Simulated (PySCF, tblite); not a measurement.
# C₄H₅NSe: bond homolysis, part 4 of 4

tblite 0.8.0 and PySCF 2.14.0. Atoms count from 0.

## 31. Single point (C₄H₄NSe radical, CC(=[Se])[CH]C#N): M06-2X/def2-TZVP

Geometry: PBE0-D3(BJ)/def2-SVP.

What the job is given:

```
{"job": {"kind": "sp", "xc": "M06-2X", "basis": "def2-TZVP", "grid": 3}, "charge": 0, "multiplicity": 2}
C     -1.235650     0.718730    -0.433202
C     -0.513094    -0.294448     0.395913
Se    -1.443491    -1.258638     1.685062
C      0.827994    -0.556534     0.251671
C      1.646132     0.108518    -0.698363
N      2.322970     0.647828    -1.474674
H     -2.062126     0.239206    -0.978963
H     -1.689814     1.482226     0.216235
H     -0.570545     1.213946    -1.155028
H      1.310755    -1.306796     0.883684
```

The log of the run:

```text
coarse grid: 43064 points
cycle   1  E = -2611.0001053276  dE =  6.044e-03  |g| = 3.670e-01  |ddm| = 2.069e+00
cycle   2  E = -2610.8784255893  dE =  1.217e-01  |g| = 6.669e-01  |ddm| = 9.064e-01
cycle   3  E = -2611.0852047906  dE = -2.068e-01  |g| = 6.522e-02  |ddm| = 4.966e-01
cycle   4  E = -2611.0881587781  dE = -2.954e-03  |g| = 4.103e-02  |ddm| = 1.206e-01
cycle   5  E = -2611.0898046965  dE = -1.646e-03  |g| = 2.185e-02  |ddm| = 5.954e-02
cycle   6  E = -2611.0904536197  dE = -6.489e-04  |g| = 8.969e-03  |ddm| = 3.763e-02
cycle   7  E = -2611.0907277831  dE = -2.742e-04  |g| = 5.256e-03  |ddm| = 3.537e-02
cycle   8  E = -2611.0907704926  dE = -4.271e-05  |g| = 2.538e-03  |ddm| = 1.070e-02
cycle   9  E = -2611.0907836093  dE = -1.312e-05  |g| = 1.105e-03  |ddm| = 6.004e-03
cycle  10  E = -2611.0907886651  dE = -5.056e-06  |g| = 7.162e-04  |ddm| = 3.329e-03
final grid: 130032 points
cycle  11  E = -2611.0907640477  dE = -8.500e-06  |g| = 9.621e-04  |ddm| = 1.596e-02
cycle  12  E = -2611.0907645701  dE = -5.224e-07  |g| = 1.094e-03  |ddm| = 2.177e-03
cycle  13  E = -2611.0907652038  dE = -6.337e-07  |g| = 3.568e-04  |ddm| = 8.853e-04
cycle  14  E = -2611.0907654663  dE = -2.625e-07  |g| = 2.662e-04  |ddm| = 6.856e-04
cycle  15  E = -2611.0907656464  dE = -1.801e-07  |g| = 1.696e-04  |ddm| = 5.993e-04
cycle  16  E = -2611.0907657570  dE = -1.106e-07  |g| = 9.100e-05  |ddm| = 6.216e-04
cycle  17  E = -2611.0907657904  dE = -3.341e-08  |g| = 2.175e-05  |ddm| = 5.062e-04
cycle  18  E = -2611.0907657917  dE = -1.280e-09  |g| = 1.434e-05  |ddm| = 5.814e-05
converged SCF energy = -2611.0907657917
```

Run time: 2 min. Hardware: 1 thread of Intel Xeon at 2.70GHz, shared host; peak memory 0.84 GiB.

## 32. Bond homolysis: M06-2X/def2-TZVP

This step combines the energies above: geometries from PBE0-D3(BJ)/def2-SVP, zero-point and thermal terms from GFN2-xTB.

What the job is given:

```
{"job": {"kind": "bd", "cap": 8, "geom": {"xc": "PBE0", "basis": "def2-SVP", "d3": "d3bj", "grid": 1}, "level": {"xc": "M06-2X", "basis": "def2-TZVP", "grid": 3}}, "charge": 0, "multiplicity": 1}
C     -1.203107     0.599596    -0.399121
C     -0.475971    -0.116513     0.684659
Se    -1.105507    -0.315850     2.317183
C      0.858337    -0.729529     0.306892
C      1.666500     0.099772    -0.580850
N      2.291216     0.771065    -1.286526
H     -1.291710    -0.043056    -1.293445
H     -2.198985     0.920876    -0.073757
H     -0.621401     1.481985    -0.720471
H      1.433496    -0.980356     1.209616
H      0.656200    -1.684093    -0.215247
```

Output (the driver's rows laid out field by field):

```text
homolysis bond by bond, M06-2X/def2-TZVP // PBE0-D3(BJ)/def2-SVP

row 1
  atoms                   1 3
  elements                C C
  length                  1.5162
  fragments               formula C2H3Se, charge 0, multiplicity 2, smiles C[C]=[Se], kept yes, pieces 1, point_group Cs, largest_spin C 0.73; formula C2H2N, charge 0, multiplicity 2, smiles [CH2]C#N, kept yes, pieces 1, point_group C2v, largest_spin C 0.871
  electronic              344.05
  zero_kelvin             322.11
  enthalpy                326.86
  free_energy             270.83

row 2
  atoms                   3 4
  elements                C C
  length                  1.4591
  fragments               formula C3H5Se, charge 0, multiplicity 2, smiles [CH2]C(C)=[Se], kept yes, pieces 1, point_group Cs, largest_spin Se 0.875; formula CN, charge 0, multiplicity 2, smiles [C]#N, kept yes, pieces 1, point_group Cinfv, largest_spin C 1.005
  electronic              408.57
  zero_kelvin             395.92
  enthalpy                399.33
  free_energy             351.61

row 3
  atoms                   0 6
  elements                C H
  length                  1.1048
  fragments               formula C4H4NSe, charge 0, multiplicity 2, smiles [CH2]C(=[Se])CC#N, kept yes, pieces 1, point_group Cs, largest_spin Se 0.876; formula H, charge 0, multiplicity 2, smiles [H], kept yes, pieces 1
  electronic              324.37
  zero_kelvin             293.94
  enthalpy                298.92
  free_energy             266.26

row 4
  atoms                   0 1
  elements                C C
  length                  1.4887
  fragments               formula CH3, charge 0, multiplicity 2, smiles [CH3], kept yes, pieces 1, point_group D3h, largest_spin C 1.111; formula C3H2NSe, charge 0, multiplicity 2, smiles N#CC[C]=[Se], kept yes, pieces 1, point_group C1, largest_spin C 0.705
  electronic              402.73
  zero_kelvin             375.39
  enthalpy                381.88
  free_energy             331.59

row 5
  atoms                   3 9
  elements                C H
  length                  1.0994
  fragments               formula C4H4NSe, charge 0, multiplicity 2, smiles CC(=[Se])[CH]C#N, kept yes, pieces 1, point_group Cs, largest_spin Se 0.858; formula H, charge 0, multiplicity 2, smiles [H], kept yes, pieces 1
  electronic              312.87
  zero_kelvin             282.75
  enthalpy                288.44
  free_energy             254.11
```

It took 18 min on 1 thread of Intel Xeon at 2.70GHz, shared host; peak memory 0.84 GiB.

Some single points behind these values are not shown above.

Dissociation energies (kJ/mol, gas phase, 298 K for the thermal columns):

| bond | fragments | electronic | enthalpy | free energy |
| --- | --- | --- | --- | --- |
| C1–C3 | C[C]=[Se] + [CH2]C#N | 344.1 | 326.9 | 270.8 |
| C3–C4 | [CH2]C(C)=[Se] + [C]#N | 408.6 | 399.3 | 351.6 |
| C0–H6 | [CH2]C(=[Se])CC#N + [H] | 324.4 | 298.9 | 266.3 |
| C0–C1 | [CH3] + N#CC[C]=[Se] | 402.7 | 381.9 | 331.6 |
| C3–H9 | CC(=[Se])[CH]C#N + [H] | 312.9 | 288.4 | 254.1 |

## 33. Outcome

This closing draws on all 4 parts.

| quantity | value |
| --- | --- |
| strongest single infrared mode (GFN2-xTB) | 2410 cm⁻¹, 254 km/mol |
| zero-point energy (GFN2-xTB) | 49.0 kcal/mol |
| point group | C1 |
| rotational constants (main isotopes) | 6.32, 1.07, 0.96 GHz |
| surface potential, least and greatest | -1.52 V and 1.71 V |
| bond enthalpy (ΔH), C1–C3 (M06-2X/def2-TZVP) | 326.9 kJ/mol |
| bond enthalpy (ΔH), C3–C4 (M06-2X/def2-TZVP) | 399.3 kJ/mol |
| bond enthalpy (ΔH), C0–H6 (M06-2X/def2-TZVP) | 298.9 kJ/mol |
| bond enthalpy (ΔH), C0–C1 (M06-2X/def2-TZVP) | 381.9 kJ/mol |
| bond enthalpy (ΔH), C3–H9 (M06-2X/def2-TZVP) | 288.4 kJ/mol |

**Reading.** All 27 modes are real, so the xTB geometry is a minimum. The strongest single mode, at 2410 cm⁻¹, moves mainly C4 and N5. GFN2-xTB is a fitted tight-binding method: band positions and strengths are rough. Its intensities can rank the bands wrongly. Over 7 steps the energy fell by 0.047 eV; of the close pairs, C3–C4 changed most, 1.443 to 1.459 Å (PBE0/def2-SVP). No frequency check was run at this level, so the end point may be a saddle. Steps that list no spin-orbit terms leave them out, which matters at and beside the heavy atoms. By nearest atom (M06-2X/def2-TZVP), the HOMO sits on Se2 84 % and the LUMO on Se2 42 %; C1 41 %. At M06-2X/def2-TZVP the bond enthalpy (ΔH) runs from 288.4 kJ/mol (C3–H9) to 399.3 kJ/mol (C3–C4).
